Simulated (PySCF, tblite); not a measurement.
# PN: changes of charge, part 3 of 4

tblite 0.8.0 and PySCF 2.14.0. Atoms count from 0. The steps go on from the part before.

### 27 Single point (PN): wavefunction

Geometry: PBE0-D3(BJ)/ma-def2-SVP, that of another charge or spin state.

Job settings and geometry (Å):

```
{"job": {"kind": "sp", "xc": "CCSD(T)", "basis": "aug-cc-pVTZ", "grid": 2}, "charge": 0, "multiplicity": 1}
N      0.780878    -0.013081    -0.009661
P     -0.770649     0.018132    -0.046952
```

Level: wavefunction single point, frozen core, gas phase.

Output:

```text
final grid: 22920 points
cycle   1  E = -395.1307803117  dE = -1.749e-01  |g| = 3.134e-01  |ddm| = 2.297e+00
cycle   2  E = -395.1332884138  dE = -2.508e-03  |g| = 3.592e-01  |ddm| = 7.634e-01
cycle   3  E = -395.1644161767  dE = -3.113e-02  |g| = 4.528e-02  |ddm| = 3.973e-01
cycle   4  E = -395.1652911288  dE = -8.750e-04  |g| = 1.665e-02  |ddm| = 8.360e-02
cycle   5  E = -395.1654614170  dE = -1.703e-04  |g| = 4.775e-03  |ddm| = 4.358e-02
cycle   6  E = -395.1654816467  dE = -2.023e-05  |g| = 2.320e-03  |ddm| = 1.583e-02
cycle   7  E = -395.1654849872  dE = -3.340e-06  |g| = 3.578e-04  |ddm| = 7.023e-03
cycle   8  E = -395.1654850960  dE = -1.089e-07  |g| = 4.880e-05  |ddm| = 1.190e-03
cycle   9  E = -395.1654850977  dE = -1.646e-09  |g| = 6.992e-06  |ddm| = 1.361e-04
converged SCF energy = -395.1654850977
E(HF, exact integrals) = -395.1655443652
E(MP2) = -395.5332649624
E(CCSD) = -395.5256386368
E(CCSD(T)) = -395.5516813557
T1 diagnostic = 0.0213
```

Wall time 11 s (1 thread of Arm Neoverse V1, shared host); peak memory 0.78 GiB.

### 28 Single point (PN− (doublet), [N-]=[P]): wavefunction

Geometry: PBE0-D3(BJ)/ma-def2-SVP.

Job settings and geometry (Å):

```
{"job": {"kind": "sp", "xc": "CCSD(T)", "basis": "aug-cc-pVTZ", "grid": 2}, "charge": -1, "multiplicity": 2}
N      0.780878    -0.013081    -0.009661
P     -0.770649     0.018132    -0.046952
```

Level: wavefunction single point, frozen core, gas phase.

Output:

```text
final grid: 22920 points
cycle   1  E = -395.1613871449  dE = -1.721e-02  |g| = 7.719e-02  |ddm| = 3.559e-01
cycle   2  E = -395.1659009796  dE = -4.514e-03  |g| = 6.788e-02  |ddm| = 3.129e-01
cycle   3  E = -395.1689440234  dE = -3.043e-03  |g| = 2.836e-02  |ddm| = 1.035e-01
cycle   4  E = -395.1709814098  dE = -2.037e-03  |g| = 1.691e-02  |ddm| = 1.688e-01
cycle   5  E = -395.1723649961  dE = -1.384e-03  |g| = 8.800e-03  |ddm| = 2.145e-01
cycle   6  E = -395.1726538245  dE = -2.888e-04  |g| = 7.892e-03  |ddm| = 3.142e-02
cycle   7  E = -395.1727941657  dE = -1.403e-04  |g| = 7.717e-03  |ddm| = 1.648e-02
cycle   8  E = -395.1724205392  dE =  3.736e-04  |g| = 6.584e-03  |ddm| = 3.444e-02
cycle   9  E = -395.1718828647  dE =  5.377e-04  |g| = 3.691e-03  |ddm| = 8.707e-02
cycle  10  E = -395.1718445277  dE =  3.834e-05  |g| = 2.660e-03  |ddm| = 3.308e-02
cycle  11  E = -395.1718747424  dE = -3.021e-05  |g| = 2.031e-03  |ddm| = 1.540e-02
cycle  12  E = -395.1719155121  dE = -4.077e-05  |g| = 1.234e-03  |ddm| = 1.859e-02
cycle  13  E = -395.1719344471  dE = -1.894e-05  |g| = 4.572e-04  |ddm| = 2.003e-02
cycle  14  E = -395.1719353792  dE = -9.320e-07  |g| = 2.154e-04  |ddm| = 4.766e-03
cycle  15  E = -395.1719355360  dE = -1.568e-07  |g| = 6.794e-05  |ddm| = 1.812e-03
cycle  16  E = -395.1719355463  dE = -1.033e-08  |g| = 1.758e-05  |ddm| = 2.986e-04
cycle  17  E = -395.1719355468  dE = -4.835e-10  |g| = 8.435e-06  |ddm| = 7.633e-05
converged SCF energy = -395.1719355468
E(HF, exact integrals) = -395.1719956989
E(MP2) = -395.5241889464
E(CCSD) = -395.5322443978
E(CCSD(T)) = -395.5561054721
T1 diagnostic = 0.0476
```

Run time: 70 s. Hardware: 1 thread of Arm Neoverse V1, shared host; peak memory 3.2 GiB.

### 29 Changes of charge: CCSD(T)/aug-cc-pVTZ

This step combines the energies above: geometries from PBE0-D3(BJ)/ma-def2-SVP, zero-point and thermal terms from PBE0-D3(BJ)/ma-def2-SVP.

Job settings and geometry (Å):

```
{"job": {"kind": "rx", "dirs": [1, -1], "geom": {"xc": "PBE0", "basis": "ma-def2-SVP", "d3": "d3bj", "grid": 1}, "hess": 1, "level": {"xc": "CCSD(T)", "basis": "aug-cc-pVTZ"}}, "charge": 0, "multiplicity": 1}
N      0.747260    -0.006140    -0.005332
P     -0.741755     0.008556    -0.022962
```

Output (the driver's rows laid out field by field):

```text
ionisation and electron attachment, CCSD(T)/aug-cc-pVTZ // PBE0-D3(BJ)/ma-def2-SVP

row 1
  change                  oxidation
  charge                  1
  multiplicity            2
  vertical_s2             0.788
  formula                 NP
  smiles                  N#[P+]
  kept                    yes
  pieces                  1
  point_group             Cinfv

row 2
  change                  reduction
  charge                  -1
  multiplicity            2
  vertical_ev             -0.0632
  vertical_s2             0.842
  formula                 NP
  smiles                  [N-]=[P]
  kept                    yes
  pieces                  1
  point_group             Cinfv
  adiabatic_electronic_ev 0.0757
  adiabatic_ev            0.0911
  free_energy_ev          0.1111
  s2                      0.805
  bonds_moved             0 1 1.489 1.552
  spin_on                 1 P 0.583; 0 N 0.417
  charge_moved            1 P -0.726; 0 N -0.274
  vertical_back_ev        0.1204
  relaxation_parent_ev    0.0447
  relaxation_ion_ev       0.1389
  reorganisation_ev       0.1836
```

Wall time 3.1 min (1 thread of Arm Neoverse V1, shared host); peak memory 3.2 GiB.

Warnings kept with the result: an SCF of a piece did not converge or was refused.

Energy taken up on oxidation, or given off on reduction (eV; adiabatic with zero-point energy):

```csv
change,product,vertical,adiabatic,free energy,reorganisation,⟨S²⟩
reduction (multiplicity 2),[N-]=[P],-0.06,0.09,0.11,0.18,0.81
```

On reduction to multiplicity 2 charge changes most on P1 (-0.73 e), N0 (-0.27 e); the spin sits on P1 (0.58), N0 (0.42); the bond N0–P1 goes from 1.489 to 1.552 Å.

### 30 Single point (PN): wavefunction

Geometry: PBE0-D3(BJ)/ma-def2-SVP.

Job settings and geometry (Å):

```
{"job": {"kind": "sp", "xc": "MP2", "basis": "aug-cc-pVTZ", "grid": 2}, "charge": 0, "multiplicity": 1}
N      0.747260    -0.006140    -0.005332
P     -0.741755     0.008556    -0.022962
```

Method: wavefunction single point, frozen core, gas phase.

Output:

```text
final grid: 22920 points
cycle   1  E = -395.1401564083  dE = -6.250e-02  |g| = 3.310e-01  |ddm| = 2.356e+00
cycle   2  E = -395.1454332494  dE = -5.277e-03  |g| = 3.604e-01  |ddm| = 7.864e-01
cycle   3  E = -395.1761221568  dE = -3.069e-02  |g| = 4.119e-02  |ddm| = 3.995e-01
cycle   4  E = -395.1768685072  dE = -7.464e-04  |g| = 1.478e-02  |ddm| = 8.063e-02
cycle   5  E = -395.1769949945  dE = -1.265e-04  |g| = 4.107e-03  |ddm| = 3.777e-02
cycle   6  E = -395.1770087315  dE = -1.374e-05  |g| = 1.809e-03  |ddm| = 1.321e-02
cycle   7  E = -395.1770106242  dE = -1.893e-06  |g| = 3.005e-04  |ddm| = 5.101e-03
cycle   8  E = -395.1770106972  dE = -7.303e-08  |g| = 4.162e-05  |ddm| = 9.291e-04
cycle   9  E = -395.1770106984  dE = -1.172e-09  |g| = 6.199e-06  |ddm| = 1.135e-04
converged SCF energy = -395.1770106984
E(HF, exact integrals) = -395.1770695780
E(MP2) = -395.5321275900
```

Wall time 1.2 s (1 thread of Arm Neoverse V1, shared host).

### 31 Single point (PN+ (doublet)): MP2/aug-cc-pVTZ

Geometry: PBE0-D3(BJ)/ma-def2-SVP, that of another charge or spin state.

Job settings and geometry (Å):

```
{"job": {"kind": "sp", "xc": "MP2", "basis": "aug-cc-pVTZ", "grid": 2}, "charge": 1, "multiplicity": 2}
N      0.747260    -0.006140    -0.005332
P     -0.741755     0.008556    -0.022962
```

Output:

```text
final grid: 22920 points
cycle   1  E = -394.7727624296  dE = -3.988e-02  |g| = 1.915e-01  |ddm| = 6.046e-01
cycle   2  E = -394.7797101683  dE = -6.948e-03  |g| = 1.327e-01  |ddm| = 4.776e-01
cycle   3  E = -394.7882470526  dE = -8.537e-03  |g| = 1.590e-02  |ddm| = 1.873e-01
cycle   4  E = -394.7885930763  dE = -3.460e-04  |g| = 8.867e-03  |ddm| = 3.464e-02
cycle   5  E = -394.7888892781  dE = -2.962e-04  |g| = 6.966e-03  |ddm| = 3.657e-02
cycle   6  E = -394.7892119106  dE = -3.226e-04  |g| = 6.278e-03  |ddm| = 4.631e-02
cycle   7  E = -394.7894130472  dE = -2.011e-04  |g| = 6.335e-03  |ddm| = 2.913e-02
cycle   8  E = -394.7892026113  dE =  2.104e-04  |g| = 6.091e-03  |ddm| = 3.045e-02
cycle   9  E = -394.7881434656  dE =  1.059e-03  |g| = 5.175e-03  |ddm| = 1.978e-01
cycle  10  E = -394.7879373978  dE =  2.061e-04  |g| = 4.092e-03  |ddm| = 6.133e-02
cycle  11  E = -394.7868844016  dE =  1.053e-03  |g| = 8.982e-03  |ddm| = 2.843e-01
...
cycle 153  E = -394.7879767269  dE = -4.317e-05  |g| = 3.987e-03  |ddm| = 1.278e-02
cycle 154  E = -394.7878529384  dE =  1.238e-04  |g| = 4.269e-03  |ddm| = 3.989e-02
cycle 155  E = -394.7876577482  dE =  1.952e-04  |g| = 5.014e-03  |ddm| = 6.304e-02
cycle 156  E = -394.7863495961  dE =  1.308e-03  |g| = 1.684e-02  |ddm| = 2.728e-01
cycle 157  E = -394.7872310180  dE = -8.814e-04  |g| = 6.186e-03  |ddm| = 1.570e-01
cycle 158  E = -394.7878526991  dE = -6.217e-04  |g| = 9.886e-03  |ddm| = 2.116e-01
cycle 159  E = -394.7878574577  dE = -4.759e-06  |g| = 3.820e-03  |ddm| = 3.096e-02
cycle 160  E = -394.7878617335  dE = -4.276e-06  |g| = 3.683e-03  |ddm| = 1.518e-03
not converged; second-order solver
second-order solver failed: KeyError
SCF not converged, last energy = -394.7878617335
```

Wall time 3.9 s (1 thread of Arm Neoverse V1, shared host).

Why it failed: After 160 cycles the gradient is still 3.7e-03. Cure: try a level shift, damping or smearing: with standard settings such a stall mostly means levels near the gap that swap their filling. Numbers printed on the way are no properties of the molecule.

### 32 Single point (PN): wavefunction

Geometry: PBE0-D3(BJ)/ma-def2-SVP, that of another charge or spin state.

Job settings and geometry (Å):

```
{"job": {"kind": "sp", "xc": "MP2", "basis": "aug-cc-pVTZ", "grid": 2}, "charge": 0, "multiplicity": 1}
N      0.746460    -0.012154    -0.010905
P     -0.735574     0.017087    -0.045911
```

Method: wavefunction single point, frozen core, gas phase.

Output:

```text
final grid: 22920 points
cycle   1  E = -395.1405352473  dE = -4.965e-02  |g| = 3.331e-01  |ddm| = 2.362e+00
cycle   2  E = -395.1461070444  dE = -5.572e-03  |g| = 3.607e-01  |ddm| = 7.894e-01
cycle   3  E = -395.1767703155  dE = -3.066e-02  |g| = 4.084e-02  |ddm| = 4.000e-01
cycle   4  E = -395.1775051357  dE = -7.348e-04  |g| = 1.458e-02  |ddm| = 8.036e-02
cycle   5  E = -395.1776274875  dE = -1.224e-04  |g| = 4.043e-03  |ddm| = 3.716e-02
cycle   6  E = -395.1776406880  dE = -1.320e-05  |g| = 1.763e-03  |ddm| = 1.296e-02
cycle   7  E = -395.1776424744  dE = -1.786e-06  |g| = 2.952e-04  |ddm| = 4.940e-03
cycle   8  E = -395.1776425446  dE = -7.021e-08  |g| = 4.098e-05  |ddm| = 9.071e-04
cycle   9  E = -395.1776425457  dE = -1.133e-09  |g| = 6.127e-06  |ddm| = 1.115e-04
converged SCF energy = -395.1776425457
E(HF, exact integrals) = -395.1777014982
E(MP2) = -395.5315397072
```

Run time: 1.2 s. Hardware: 1 thread of Arm Neoverse V1, shared host.

### 33 Single point (PN+ (doublet), N#[P+]): MP2/aug-cc-pVTZ

Geometry: PBE0-D3(BJ)/ma-def2-SVP.

Job settings and geometry (Å):

```
{"job": {"kind": "sp", "xc": "MP2", "basis": "aug-cc-pVTZ", "grid": 2}, "charge": 1, "multiplicity": 2}
N      0.746460    -0.012154    -0.010905
P     -0.735574     0.017087    -0.045911
```

Output:

```text
final grid: 22920 points
cycle   1  E = -394.7724472602  dE = -4.026e-02  |g| = 1.907e-01  |ddm| = 6.054e-01
cycle   2  E = -394.7794879639  dE = -7.041e-03  |g| = 1.307e-01  |ddm| = 4.750e-01
cycle   3  E = -394.7877444331  dE = -8.256e-03  |g| = 1.573e-02  |ddm| = 1.849e-01
cycle   4  E = -394.7880805709  dE = -3.361e-04  |g| = 8.708e-03  |ddm| = 3.426e-02
cycle   5  E = -394.7883632913  dE = -2.827e-04  |g| = 6.772e-03  |ddm| = 3.581e-02
cycle   6  E = -394.7886688865  dE = -3.056e-04  |g| = 6.014e-03  |ddm| = 4.566e-02
cycle   7  E = -394.7888721351  dE = -2.032e-04  |g| = 6.028e-03  |ddm| = 3.102e-02
cycle   8  E = -394.7887486443  dE =  1.235e-04  |g| = 5.911e-03  |ddm| = 1.856e-02
cycle   9  E = -394.7876903803  dE =  1.058e-03  |g| = 5.210e-03  |ddm| = 1.922e-01
cycle  10  E = -394.7874244949  dE =  2.659e-04  |g| = 4.397e-03  |ddm| = 6.797e-02
cycle  11  E = -394.7855459083  dE =  1.879e-03  |g| = 1.356e-02  |ddm| = 3.663e-01
...
cycle 153  E = -394.7874432606  dE = -6.994e-04  |g| = 9.992e-03  |ddm| = 2.057e-01
cycle 154  E = -394.7876113427  dE = -1.681e-04  |g| = 6.554e-03  |ddm| = 2.906e-02
cycle 155  E = -394.7875849038  dE =  2.644e-05  |g| = 5.790e-03  |ddm| = 1.302e-02
cycle 156  E = -394.7875500554  dE =  3.485e-05  |g| = 5.353e-03  |ddm| = 9.880e-03
cycle 157  E = -394.7891560878  dE = -1.606e-03  |g| = 1.877e-02  |ddm| = 3.462e-01
cycle 158  E = -394.7883323736  dE =  8.237e-04  |g| = 1.118e-02  |ddm| = 1.799e-01
cycle 159  E = -394.7869311775  dE =  1.401e-03  |g| = 1.560e-02  |ddm| = 3.091e-01
cycle 160  E = -394.7868745162  dE =  5.666e-05  |g| = 8.105e-03  |ddm| = 4.137e-02
not converged; second-order solver
second-order solver failed: KeyError
SCF not converged, last energy = -394.7868745162
```

Run time: 4.8 s. Hardware: 1 thread of Arm Neoverse V1, shared host.

Diagnosis: After 160 cycles the gradient is still 8.1e-03. Cure: try a level shift, damping or smearing: with standard settings such a stall mostly means levels near the gap that swap their filling. Numbers printed on the way are no properties of the molecule.

### 34 Single point (PN− (doublet)): wavefunction

Geometry: PBE0-D3(BJ)/ma-def2-SVP, that of another charge or spin state.

Job settings and geometry (Å):

```
{"job": {"kind": "sp", "xc": "MP2", "basis": "aug-cc-pVTZ", "grid": 2}, "charge": -1, "multiplicity": 2}
N      0.747260    -0.006140    -0.005332
P     -0.741755     0.008556    -0.022962
```

With the program's defaults for keys left out, this is: wavefunction single point, frozen core, gas phase.

Output:

```text
final grid: 22920 points
cycle   1  E = -395.1629493676  dE = -1.416e-02  |g| = 6.338e-02  |ddm| = 3.205e-01
cycle   2  E = -395.1670325550  dE = -4.083e-03  |g| = 5.280e-02  |ddm| = 3.198e-01
cycle   3  E = -395.1692088600  dE = -2.176e-03  |g| = 2.599e-02  |ddm| = 1.068e-01
cycle   4  E = -395.1712051719  dE = -1.996e-03  |g| = 1.653e-02  |ddm| = 1.958e-01
cycle   5  E = -395.1727543842  dE = -1.549e-03  |g| = 8.097e-03  |ddm| = 2.784e-01
cycle   6  E = -395.1729402508  dE = -1.859e-04  |g| = 6.730e-03  |ddm| = 2.986e-02
cycle   7  E = -395.1731214223  dE = -1.812e-04  |g| = 5.634e-03  |ddm| = 4.123e-02
cycle   8  E = -395.1731793458  dE = -5.792e-05  |g| = 5.724e-03  |ddm| = 6.840e-03
cycle   9  E = -395.1726946904  dE =  4.847e-04  |g| = 4.543e-03  |ddm| = 6.374e-02
cycle  10  E = -395.1722002198  dE =  4.945e-04  |g| = 2.838e-03  |ddm| = 1.103e-01
cycle  11  E = -395.1721232386  dE =  7.698e-05  |g| = 1.688e-03  |ddm| = 4.596e-02
cycle  12  E = -395.1721034999  dE =  1.974e-05  |g| = 1.205e-03  |ddm| = 2.839e-02
cycle  13  E = -395.1721014003  dE =  2.100e-06  |g| = 6.651e-04  |ddm| = 2.363e-02
cycle  14  E = -395.1721027836  dE = -1.383e-06  |g| = 2.471e-04  |ddm| = 1.356e-02
cycle  15  E = -395.1721030118  dE = -2.282e-07  |g| = 6.453e-05  |ddm| = 5.202e-03
cycle  16  E = -395.1721030039  dE =  7.820e-09  |g| = 2.394e-05  |ddm| = 1.107e-03
converged SCF energy = -395.1721030039
E(HF, exact integrals) = -395.1721659169
E(MP2) = -395.5164247729
```

Wall time 2.2 s (1 thread of Arm Neoverse V1, shared host).

### 35 Single point (PN): wavefunction

Geometry: PBE0-D3(BJ)/ma-def2-SVP, that of another charge or spin state.

Job settings and geometry (Å):

```
{"job": {"kind": "sp", "xc": "MP2", "basis": "aug-cc-pVTZ", "grid": 2}, "charge": 0, "multiplicity": 1}
N      0.780878    -0.013081    -0.009661
P     -0.770649     0.018132    -0.046952
```

With the program's defaults for keys left out, this is: wavefunction single point, frozen core, gas phase.

Output:

```text
final grid: 22920 points
cycle   1  E = -395.1307803117  dE = -1.749e-01  |g| = 3.134e-01  |ddm| = 2.297e+00
cycle   2  E = -395.1332884138  dE = -2.508e-03  |g| = 3.592e-01  |ddm| = 7.634e-01
cycle   3  E = -395.1644161767  dE = -3.113e-02  |g| = 4.528e-02  |ddm| = 3.973e-01
cycle   4  E = -395.1652911288  dE = -8.750e-04  |g| = 1.665e-02  |ddm| = 8.360e-02
cycle   5  E = -395.1654614170  dE = -1.703e-04  |g| = 4.775e-03  |ddm| = 4.358e-02
cycle   6  E = -395.1654816467  dE = -2.023e-05  |g| = 2.320e-03  |ddm| = 1.583e-02
cycle   7  E = -395.1654849872  dE = -3.340e-06  |g| = 3.578e-04  |ddm| = 7.023e-03
cycle   8  E = -395.1654850960  dE = -1.089e-07  |g| = 4.880e-05  |ddm| = 1.190e-03
cycle   9  E = -395.1654850977  dE = -1.646e-09  |g| = 6.992e-06  |ddm| = 1.361e-04
converged SCF energy = -395.1654850977
E(HF, exact integrals) = -395.1655443652
E(MP2) = -395.5332668196
```

Wall time 1.2 s (1 thread of Arm Neoverse V1, shared host).

### 36 Single point (PN− (doublet), [N-]=[P]): wavefunction

Geometry: PBE0-D3(BJ)/ma-def2-SVP.

Job settings and geometry (Å):

```
{"job": {"kind": "sp", "xc": "MP2", "basis": "aug-cc-pVTZ", "grid": 2}, "charge": -1, "multiplicity": 2}
N      0.780878    -0.013081    -0.009661
P     -0.770649     0.018132    -0.046952
```

Method: wavefunction single point, frozen core, gas phase.

Output:

```text
final grid: 22920 points
cycle   1  E = -395.1613871449  dE = -1.721e-02  |g| = 7.719e-02  |ddm| = 3.559e-01
cycle   2  E = -395.1659009796  dE = -4.514e-03  |g| = 6.788e-02  |ddm| = 3.129e-01
cycle   3  E = -395.1689440234  dE = -3.043e-03  |g| = 2.836e-02  |ddm| = 1.035e-01
cycle   4  E = -395.1709814098  dE = -2.037e-03  |g| = 1.691e-02  |ddm| = 1.688e-01
cycle   5  E = -395.1723649961  dE = -1.384e-03  |g| = 8.800e-03  |ddm| = 2.145e-01
cycle   6  E = -395.1726538245  dE = -2.888e-04  |g| = 7.892e-03  |ddm| = 3.142e-02
cycle   7  E = -395.1727941657  dE = -1.403e-04  |g| = 7.717e-03  |ddm| = 1.648e-02
cycle   8  E = -395.1724205392  dE =  3.736e-04  |g| = 6.584e-03  |ddm| = 3.444e-02
cycle   9  E = -395.1718828647  dE =  5.377e-04  |g| = 3.691e-03  |ddm| = 8.707e-02
cycle  10  E = -395.1718445277  dE =  3.834e-05  |g| = 2.660e-03  |ddm| = 3.308e-02
cycle  11  E = -395.1718747424  dE = -3.021e-05  |g| = 2.031e-03  |ddm| = 1.540e-02
cycle  12  E = -395.1719155121  dE = -4.077e-05  |g| = 1.234e-03  |ddm| = 1.859e-02
cycle  13  E = -395.1719344471  dE = -1.894e-05  |g| = 4.572e-04  |ddm| = 2.003e-02
cycle  14  E = -395.1719353792  dE = -9.320e-07  |g| = 2.154e-04  |ddm| = 4.766e-03
cycle  15  E = -395.1719355360  dE = -1.568e-07  |g| = 6.794e-05  |ddm| = 1.812e-03
cycle  16  E = -395.1719355463  dE = -1.033e-08  |g| = 1.758e-05  |ddm| = 2.986e-04
cycle  17  E = -395.1719355468  dE = -4.835e-10  |g| = 8.435e-06  |ddm| = 7.633e-05
converged SCF energy = -395.1719355468
E(HF, exact integrals) = -395.1719956989
E(MP2) = -395.5241885828
```

It took 2.3 s on 1 thread of Arm Neoverse V1, shared host.

### 37 Changes of charge: MP2/aug-cc-pVTZ

This step combines the energies above: geometries from PBE0-D3(BJ)/ma-def2-SVP, zero-point and thermal terms from PBE0-D3(BJ)/ma-def2-SVP.

Job settings and geometry (Å):

```
{"job": {"kind": "rx", "dirs": [1, -1], "geom": {"xc": "PBE0", "basis": "ma-def2-SVP", "d3": "d3bj", "grid": 1}, "hess": 1, "level": {"xc": "MP2", "basis": "aug-cc-pVTZ"}}, "charge": 0, "multiplicity": 1}
N      0.747260    -0.006140    -0.005332
P     -0.741755     0.008556    -0.022962
```

Output (the driver's rows laid out field by field):

```text
ionisation and electron attachment, MP2/aug-cc-pVTZ // PBE0-D3(BJ)/ma-def2-SVP

row 1
  change                  oxidation
  charge                  1
  multiplicity            2
  vertical_s2             0.788
  formula                 NP
  smiles                  N#[P+]
  kept                    yes
  pieces                  1
  point_group             Cinfv

row 2
  change                  reduction
  charge                  -1
  multiplicity            2
  vertical_ev             -0.4273
  vertical_s2             0.842
  formula                 NP
  smiles                  [N-]=[P]
  kept                    yes
  pieces                  1
  point_group             Cinfv
  adiabatic_electronic_ev -0.216
  adiabatic_ev            -0.2007
  free_energy_ev          -0.1807
  s2                      0.805
  bonds_moved             0 1 1.489 1.552
  spin_on                 1 P 0.583; 0 N 0.417
  charge_moved            1 P -0.726; 0 N -0.274
  vertical_back_ev        -0.247
  relaxation_parent_ev    -0.031
  relaxation_ion_ev       0.2113
  reorganisation_ev       0.1803
  faults                  relaxed_structure_higher_than_vertical
```

It took 17 s on 1 thread of Arm Neoverse V1, shared host.

Warnings kept with the result: an SCF of a piece did not converge or was refused.

Energy taken up on oxidation, or given off on reduction (eV; adiabatic with zero-point energy):

```csv
change,product,vertical,adiabatic,free energy,reorganisation,⟨S²⟩
reduction (multiplicity 2),[N-]=[P],-0.43,-0.20,-0.18,0.18,0.81
```

On reduction to multiplicity 2 charge changes most on P1 (-0.73 e), N0 (-0.27 e); the spin sits on P1 (0.58), N0 (0.42); the bond N0–P1 goes from 1.489 to 1.552 Å.

The driver flags rows whose values are rough: a relaxed structure above the vertical one (reduction).

### 38 Single point (PN): HF/aug-cc-pVTZ

Geometry: PBE0-D3(BJ)/ma-def2-SVP.

Job settings and geometry (Å):

```
{"job": {"kind": "sp", "xc": "HF", "basis": "aug-cc-pVTZ", "grid": 2}, "charge": 0, "multiplicity": 1}
N      0.747260    -0.006140    -0.005332
P     -0.741755     0.008556    -0.022962
```

Output:

```text
final grid: 22920 points
cycle   1  E = -395.1401564083  dE = -6.250e-02  |g| = 3.310e-01  |ddm| = 2.356e+00
cycle   2  E = -395.1454332494  dE = -5.277e-03  |g| = 3.604e-01  |ddm| = 7.864e-01
cycle   3  E = -395.1761221568  dE = -3.069e-02  |g| = 4.119e-02  |ddm| = 3.995e-01
cycle   4  E = -395.1768685072  dE = -7.464e-04  |g| = 1.478e-02  |ddm| = 8.063e-02
cycle   5  E = -395.1769949945  dE = -1.265e-04  |g| = 4.107e-03  |ddm| = 3.777e-02
cycle   6  E = -395.1770087315  dE = -1.374e-05  |g| = 1.809e-03  |ddm| = 1.321e-02
cycle   7  E = -395.1770106242  dE = -1.893e-06  |g| = 3.005e-04  |ddm| = 5.101e-03
cycle   8  E = -395.1770106972  dE = -7.303e-08  |g| = 4.162e-05  |ddm| = 9.291e-04
cycle   9  E = -395.1770106984  dE = -1.172e-09  |g| = 6.199e-06  |ddm| = 1.135e-04
converged SCF energy = -395.1770106984
```

Run time: 0.23 s. Hardware: 1 thread of Arm Neoverse V1, shared host.

(Continued in part 4 of 4.)
